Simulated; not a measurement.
Input (FCI/STO-3G):

Input:
```yaml
crystal:
  periodic: [false, false, false]
  atoms:
    - {symbol: O, position_ang: [-1.05124578, -0.53895713, -0.04517009]}
    - {symbol: C, position_ang: [0.22159526, 0.58565329, 0.00865797]}
    - {symbol: O, position_ang: [1.25638181, 0.13571604, 0.12856953]}
    - {symbol: H, position_ang: [-0.77813459, -1.47076695, -0.15085754]}
    - {symbol: H, position_ang: [-0.30730441, 1.53440276, -0.05254589]}
    - {symbol: H, position_ang: [-1.88522068, -0.35162684, -0.51573992]}
basis:
  gaussian:
    orbitals: STO-3G
total_charge: 1
magnetization: {spin_polarized: false}
correlation: {method: fci, electrons: outside_noble_gas}
```

From its output:

```
integrals: 0.00 GiB planned
314 factors; integrals over basis functions are off by at most 3.4e-8 eV
mean field: 0.05 GiB planned
mean field evaluation 1: about -5072.0665 eV, gradient 3.7e1 eV
mean field evaluation 2: about -5072.1618 eV, gradient 3.7e1 eV
mean field evaluation 4: about -5076.4056 eV, gradient 3.2e0 eV
mean field evaluation 8: about -5076.4712 eV, gradient 1.2e-1 eV
mean field -5076.47135211 eV, -186.5568812342 hartree, gradient 3.8e-6 eV, S^2 0.000000; 0 other end points of the search recorded, 0 dependent functions left out
3 core orbitals not correlated
reference -5076.47135211 eV, -186.5568812342 hartree; 9, 9 occupied and 6, 6 virtual orbitals, 314 factors
configuration interaction: 2.20 GiB planned
Unfinished report: …
Error: with vectors over 25050025 determinants and the model space of their search the run needs 2.47 GiB of the host's memory, and 2.13 GiB are given
```

The program stopped with an error.
